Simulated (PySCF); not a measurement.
## Functional dependence of a UV spectrum

Species: C3H5ClO.
Numbering: `[CH2:1]=[C:2]([Cl:3])[O:4][CH3:5]` (hydrogens: H6, H7 on C1; H8, H9, H10 on C5)

Linear-response calculations in the def2-SVPD basis (PySCF; singlets by full response, triplets Tamm–Dancoff, core orbitals frozen in the response; HF means time-dependent Hartree–Fock). 'Strongest' is the level of largest summed f among the singlets computed (10 roots, of which the last may lack a degenerate partner); it can jump between rows when another state enters that window. S1 is the lowest singlet of each run and needn't be the same state throughout; f(S1) is that of one state. One conformer (not necessarily the lowest) at the PBE0-D3(BJ)/def2-SVP geometry, without solvent, vibrations or thermal averaging.

```csv
functional,kind,S1 (eV),f(S1),strongest (eV),T1 (eV),HOMO (eV),gap (eV),"ionisation energy, ΔSCF (eV)"
LDA,LDA,5.71,0.015,6.25,4.31,-6.08,4.88,9.28
PBE,GGA,5.66,0.013,6.27,4.13,-5.92,4.93,9.05
B3LYP,"global hybrid, 20% exact exchange",6.00,0.017,6.59,4.12,-6.88,6.62,9.22
PBE0,"global hybrid, 25% exact exchange",6.19,0.021,6.64,4.07,-7.11,7.10,9.21
BHandHLYP,"global hybrid, 50% exact exchange",6.50,0.037,6.86,4.02,-8.16,9.08,9.20
CAM-B3LYP,range-separated hybrid,6.34,0.039,6.68,4.07,-8.43,9.44,9.32
wB97X-D,range-separated hybrid,6.43,0.045,6.75,4.21,-8.95,10.73,9.27
LC-wPBE,range-separated hybrid,6.70,0.139,6.91,3.95,-9.79,11.91,9.40
HF,Hartree–Fock,7.07,0.337,7.07,3.58,-9.72,12.24,not settled
```

S1 runs from 5.66 eV (PBE) to 7.07 eV (HF), a spread of 1.41 eV, while the orbital gap spreads over 7.4 eV. Along PBE (0%), B3LYP (20%), PBE0 (25%), BHandHLYP (50%), HF (100%) S1 rises with the share of exact exchange. −ε(HOMO) comes closest to its own ΔSCF ionisation energy with wB97X-D (-0.32 eV) and misses most with LDA (-3.20 eV). 'Not settled' means that the ion's SCF failed to converge or may have ended in another state than the lowest.

Timing: 8 timed runs behind this (inputs of 10 atoms) needed 6.1 to 52 s of wall time each (median 24 s), on one thread (processor not recorded). Among them: TDDFT HF/def2-SVPD, 6.1 s; TDDFT LDA/def2-SVPD, 18 s; TDDFT BHandHLYP/def2-SVPD, 22 s; TDDFT CAM-B3LYP/def2-SVPD, 26 s; TDDFT LC-wPBE/def2-SVPD, 33 s; TDDFT wB97X-D/def2-SVPD, 52 s. Each time covers all that its run computed.
